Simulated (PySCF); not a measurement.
Compound: C5H5O (charge +1).
Structure used (PBE0-D3(BJ)/def2-SVP), in Å, numbered top down from 1:
```
atom  x, y, z in Å
C1    -0.3870    1.1239    0.0555
C2    -1.3000    0.0642    0.0391
C3    -0.8030   -1.2162   -0.0312
O4     0.4966   -1.4343   -0.0817
C5     1.3838   -0.4589   -0.0683
C6     0.9847    0.8553    0.0004
H7    -0.7434    2.1561    0.1114
H8    -2.3788    0.2243    0.0803
H9    -1.3898   -2.1372   -0.0518
H10    2.4134   -0.8202   -0.1164
H11    1.7343    1.6486    0.0108
```

Computed with TDDFT CAM-B3LYP/def2-SVPD, vertical, gas phase, core orbitals frozen in the response (PySCF).

Frontier orbitals with the atoms that hold most of them (Löwdin shares over 4%, at most four atoms; ? is withheld):

| orbital | ε (eV) | atoms |
| --- | --- | --- |
| HOMO-3 | -18.24 | C6 20%, C2 20%, C1 16%, H11 10% |
| HOMO-2 | -17.36 | O4 27%, C1 12%, C5 11%, C3 11% |
| HOMO-1 | -16.59 | C1 31%, C2 20%, C6 20%, O4 14% |
| HOMO | ? | ? |
| LUMO | -6.96 | ? |
| LUMO+1 | -5.33 | C2 21%, C6 21%, C5 17%, C3 17% |
| LUMO+2 | -2.96 | C5 13%, C3 13%, C1 13%, C6 12% |

(1) Which atoms hold the HOMO, and with what shares?

(2) Which atoms hold the LUMO, and with what shares?

(3) What is the HOMO energy, and the HOMO–LUMO gap?

Results:

(1) C3 (bonded to C, O and H) 22%; C5 (bonded to C, O and H) 22%; C6 (bonded to 2 C and H) 19%; C2 (bonded to 2 C and H) 19%.

(2) C1 (bonded to 2 C and H) 26%; O4 (bonded to 2 C) 18%; C3 (bonded to C, O and H) 16%; C5 (bonded to C, O and H) 16%. By element: carbon 59% or more, oxygen 18%.

(3) ε(HOMO) = -15.29 eV; the gap is 8.34 eV (0.3064 hartree).

**Question.** How does S1 compare with the orbital gap of 8.34 eV?

**Answer.** S1 is at 5.31 eV (f = 0.144), 3.03 eV below the gap, made of HOMO→LUMO (94%). Without the coupling terms of the response equations the lowest excitation would equal the gap.

**Question.** One configuration dominates each of S1, S2, S6 and S7. Which, and how do the shares of the two leading atoms of either orbital change from the occupied to the empty one?

**Answer.** 
- S1 (5.31 eV, f 0.144), HOMO→LUMO (94%): C3 22% → 16%, C5 22% → 16%, C1 at most 18% → 26%, O4 at most 18% → 18%
- S2 (6.17 eV, f 0.0029), HOMO-2→LUMO (99%): O4 27% → 18%, C1 12% → 26%
- S6 (7.79 eV, f 0.0000), HOMO-2→LUMO+1 (96%): O4 27% → at most 18%, C1 12% → at most 18%, C2 at most 11% → 21%, C6 at most 11% → 21%
- S7 (8.10 eV, f 0.269), HOMO-1→LUMO+1 (93%): C1 31% → at most 18%, C2 20% → 21%, C6 20% → 21%

Löwdin shares depend on the basis, the more so with diffuse functions.

Cost: the TDDFT CAM-B3LYP/def2-SVPD run behind this (11 atoms in its input) took 45 s of wall time on one thread (processor not recorded).
